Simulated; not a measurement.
# C4H5Cl: ladder of methods at one geometry in Python

How do the methods compare on C4H5Cl, in result and in cost? A script is to give a ladder of methods at one geometry; the system is C4H5Cl. SMILES: ClCC1C=C1.

Program: the Python package of the program. The levels of theory stand in the script. These are calculated values, not measurements.

## (1) The system

Bond lengths: Cl1–C2 1.780 Å, C2–C3 1.528 Å, C3–C4 1.402 Å, C3–C5 1.401 Å, C4–C5 1.454 Å, C2–H6 1.114 Å, C2–H7 1.110 Å, C3–H8 1.110 Å, C4–H9 1.084 Å, C5–H10 1.084 Å. Angles (14 of 18 angles, heavy atoms first): Cl1–C2–C3 109.6°, C2–C3–C4 114.7°, C2–C3–C5 114.0°, C4–C3–C5 62.5°, C3–C4–C5 58.7°, C3–C5–C4 58.8°, Cl1–C2–H6 108.7°, Cl1–C2–H7 108.5°, C3–C2–H6 112.6°, C3–C2–H7 109.0°, C2–C3–H8 120.8°, C4–C3–H8 116.0°, C5–C3–H8 115.1°, C3–C4–H9 150.7°.

The script holds or builds the structure itself.

## (2) The code

Input file c4h5cl.py:

```python
from pathlib import Path
import warnings

import dft as az
import numpy as np


def main() -> None:
    warnings.simplefilter("ignore", az.DeckWarning)

    c4h5cl = (
        az.Crystal.molecule()
        .atom("Cl", [2.3277, 1.0311, 0.0732])
        .atom("C", [1.1304, -0.2513, -0.2298])
        .atom("C", [-0.156, 0.0579, 0.5349])
        .atom("C", [-1.0885, 0.8267, -0.1748])
        .atom("C", [-1.2884, -0.5982, 0.034])
        .atom("H", [0.9658, -0.3332, -1.3281])
        .atom("H", [1.5462, -1.2139, 0.135])
        .atom("H", [-0.1427, 0.2022, 1.6353])
        .atom("H", [-1.4172, 1.7773, -0.5797])
        .atom("H", [-1.8773, -1.4987, -0.1])
    )

    model = c4h5cl.calculation()
    model = model.basis(gaussian="cc-pVDZ")
    model = model.accuracy("high").scf(lower_state_search="light")

    print("functional    E (Ha)        dipole (D)   HOMO (eV)  LUMO (eV)")
    for name in ["pbe0", "lda", "lc_wpbe", "pbe"]:
        report = model.functional(name).forces().orbitals().run(threads=1, pin="off", runs_dir="runs").report
        lines = Path(report["orbitals_path"]).read_text().splitlines()
        field_of = lambda key: [line.split("=")[1].strip() for line in lines if line.startswith(key)]
        orbitals = [(27.211386 * float(e), s, float(n)) for e, s, n in zip(field_of("Ene="), field_of("Spin="), field_of("Occup="))]
        homo = max(e for e, _, n in orbitals if n > 0.5)
        lumo = min(e for e, _, n in orbitals if n < 0.5)
        dipole = 4.803205 * np.linalg.norm(report["charge_distribution"]["dipole_moment_e_ang"])
        print(f"{name:10s} {report['free_energy_ev'] / 27.211386246:14.6f} {dipole:9.3f} {homo:11.3f} {lumo:10.3f}")


if __name__ == "__main__":
    main()
```

## (3) The calls as engine input

The package turns the script's settings into the engine's input (first run):

```yaml
crystal:
  periodic: [false, false, false]
  atoms:
    - { symbol: Cl, position_ang: [2.3277, 1.0311, 0.0732] }
    - { symbol: C, position_ang: [1.1304, -0.2513, -0.2298] }
    - { symbol: C, position_ang: [-0.156, 0.0579, 0.5349] }
    - { symbol: C, position_ang: [-1.0885, 0.8267, -0.1748] }
    - { symbol: C, position_ang: [-1.2884, -0.5982, 0.034] }
    - { symbol: H, position_ang: [0.9658, -0.3332, -1.3281] }
    - { symbol: H, position_ang: [1.5462, -1.2139, 0.135] }
    - { symbol: H, position_ang: [-0.1427, 0.2022, 1.6353] }
    - { symbol: H, position_ang: [-1.4172, 1.7773, -0.5797] }
    - { symbol: H, position_ang: [-1.8773, -1.4987, -0.1] }
accuracy: high
basis:
  gaussian:
    orbitals: cc-pVDZ
hamiltonian:
  xc: pbe0
scf:
  lower_state_search: light
output:
  orbitals: {}
  forces: true
```

## (4) Running it

Run with:

```console
$ python c4h5cl.py
```

The log of the run:

```text
functional    E (Ha)        dipole (D)   HOMO (eV)  LUMO (eV)
pbe0          -615.164530     2.361      -6.566     -1.113
lda           -612.551151     2.268      -5.596     -2.393
lc_wpbe       -615.267769     2.377      -9.216      1.341
pbe           -615.106771     2.267      -5.470     -2.164
```

Wall time 39 s (1 thread of Arm Neoverse V2, shared host); peak memory 0.45 GiB.

## (5) Inputs of later runs

The engine's inputs for the other runs:

Run 2, against run 1:

```diff
@@ -19 +19 @@
-  xc: pbe0
+  xc: lda
```

Run 3, against run 1:

```diff
@@ -19 +19 @@
-  xc: pbe0
+  xc: lc_wpbe
```

Run 4, against run 1:

```diff
@@ -19 +19 @@
-  xc: pbe0
+  xc: pbe
```

Lines on the test bed's own set-up are left out of the output.

## (6) The engine's runs

From the records of these 4 runs:

| run | functional | energy (eV) | SCF cycles | CPU time (s) |
| --- | --- | --- | --- | --- |
| 1 | pbe0 | -16739.4796 | 24 | 12 |
| 2 | lda | -16668.3660 | 22 | 7 |
| 3 | lc_wpbe | -16742.2889 | 24 | 11 |
| 4 | pbe | -16737.9079 | 22 | 9.3 |

Totals hang on method, basis and potentials, so only like runs compare.

The fields below are those of run 1.

## (7) The molecule's orbitals and density

Orbitals, density, ELF and potential are computed afterwards from the orbital file.

Frontier orbitals at PBE0/cc-pVDZ, with the share of their density that lies nearest to each atom:

| orbital | energy (eV) | lies on |
| --- | --- | --- |
| HOMO-1 | -8.10 | Cl1 81 %; H6 7 % |
| HOMO | -6.57 | C4, C5 about 29 % each; H8 10 %; C2 10 % |
| LUMO | -1.11 | C4, C5 about 35 % each; H9, H10 about 9 % each |

ELF in a plane through or near 6 of the atoms.

Values, 10 rows by 14 columns:
```
0.00 0.00 0.00 0.00 0.00 0.00 0.00 0.00 0.00 0.00 0.00 0.00 0.00 0.00
0.00 0.00 0.00 0.00 0.00 0.00 0.00 0.00 0.01 0.01 0.00 0.00 0.00 0.00
0.00 0.00 0.09 0.40 0.62 0.42 0.01 0.04 0.74 0.94 0.47 0.01 0.00 0.00
0.00 0.11 0.60 0.82 0.84 0.76 0.03 0.36 0.85 0.95 0.47 0.03 0.00 0.00
0.00 0.31 0.85 0.55 0.20 0.58 0.28 0.77 0.42 0.55 0.53 0.14 0.00 0.00
0.00 0.07 0.37 0.33 0.44 0.41 0.78 0.53 0.51 0.38 0.54 0.11 0.00 0.00
0.00 0.00 0.00 0.08 0.98 0.99 0.33 0.29 0.68 0.93 0.95 0.30 0.00 0.00
0.00 0.00 0.00 0.19 0.96 0.97 0.12 0.02 0.28 0.96 0.97 0.47 0.00 0.00
0.00 0.00 0.00 0.00 0.00 0.00 0.00 0.00 0.00 0.03 0.02 0.00 0.00 0.00
0.00 0.00 0.00 0.00 0.00 0.00 0.00 0.00 0.00 0.00 0.00 0.00 0.00 0.00
```
The map spans 9.9 Å across and 8.8 Å up, centred on the molecule. Atoms in the plane (x, y in Å): Cl1 (-2.3, 1.0), C2 (-1.1, -0.2), C4 (1.1, 0.8), C5 (1.3, -0.6), H7 (-1.5, -1.2), H10 (1.9, -1.5).

On the surface of density 0.002 e/bohr³ the electrostatic potential runs from -0.86 V near Cl1 to 1.43 V near H10.

## (8) Results

| quantity | value |
| --- | --- |
| runs compared | 4 |
| HOMO-LUMO gap of the mean field (PBE0/cc-pVDZ) | 5.45 eV |

All 4 runs converged, in 22 to 24 cycles. Caveats:
- The geometry is a force-field or estimated start, not a minimum of this method, and the basis set is short of its limit. A lower total doesn't mark the better method: functionals have no common bound, and MP2 and coupled cluster aren't variational.
- Levels such as HOMO and LUMO are orbital energies: with these approximate functionals they aren't the ionisation energy and electron affinity, and their gap isn't the fundamental gap.
- For Al to Cl the sets with a tight d function, cc-pV(X+d)Z, are usual.
